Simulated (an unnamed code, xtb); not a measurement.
# Redistribution: C3H4F2 + CHClF2 → C2HF3 + C2H4ClF

Species: C3H4F2 `C/C(F)=C/F`, singlet; CHClF2 (difluorochloromethane) `FC(F)Cl`, singlet; C2HF3 (trifluoroethylene) `FC=C(F)F`, singlet; C2H4ClF (1-chloro-1-fluoroethane) `CC(F)Cl`, singlet. The partners trade CH3 for F; both sit on C, so the bond types are kept.

Shapes, held fixed at every level: PBE0-D4/def2-TZVP. Programs: unnamed code, xtb 6.7.1. Electronic energies: no zero-point or thermal term.

```json
{"level": "GFN0-xTB", "kind": "semi-empirical", "ΔE (kJ/mol)": "+32.7", "less CCSD(T)/CBS estimate": "+3.1"}
{"level": "HF/def2-TZVPP", "kind": "Hartree–Fock", "ΔE (kJ/mol)": "+30.9", "less CCSD(T)/CBS estimate": "+1.3"}
{"level": "PBE-D4/def2-TZVPP", "kind": "GGA", "ΔE (kJ/mol)": "+28.5", "less CCSD(T)/CBS estimate": "-1.1"}
{"level": "r2SCAN-D4/def2-TZVPP", "kind": "meta-GGA", "ΔE (kJ/mol)": "+29.9", "less CCSD(T)/CBS estimate": "+0.3"}
{"level": "PBE0-D4/def2-TZVPP", "kind": "global hybrid", "ΔE (kJ/mol)": "+28.5", "less CCSD(T)/CBS estimate": "-1.1"}
{"level": "B2PLYP/def2-TZVPP", "kind": "double hybrid", "ΔE (kJ/mol)": "+30.2", "less CCSD(T)/CBS estimate": "+0.6"}
{"level": "CCSD(T)/def2-TZVPP", "kind": "coupled cluster or CI", "ΔE (kJ/mol)": "+29.8", "less CCSD(T)/CBS estimate": "+0.2"}
{"level": "CCSD/def2-TZVPP", "kind": "coupled cluster or CI", "ΔE (kJ/mol)": "+29.6", "less CCSD(T)/CBS estimate": "0.0"}
{"level": "CCSD(T)/CBS estimate", "kind": "coupled cluster or CI", "ΔE (kJ/mol)": "+29.6", "less CCSD(T)/CBS estimate": "0.0"}
```

The highest level, CCSD(T)/CBS estimate, gives ΔE = +29.6 kJ/mol; the levels span +28.5 to +32.7. The column of differences is taken from that level and isn't an error. No measured value is set beside it here. The CBS estimate extrapolates MP2 from def2-TZVPP and def2-QZVPP and adds CCSD(T) − MP2 in the triple-zeta set, cores frozen.

Timing: PBE0-D4/def2-TZVP vibrational analysis in the unnamed code (3 runs, 5 to 8 atoms), 28 to 86 s each on 2 threads. The times give a sense of scale. Some hosts were shared, so the times are rough. The unnamed code was a development build.
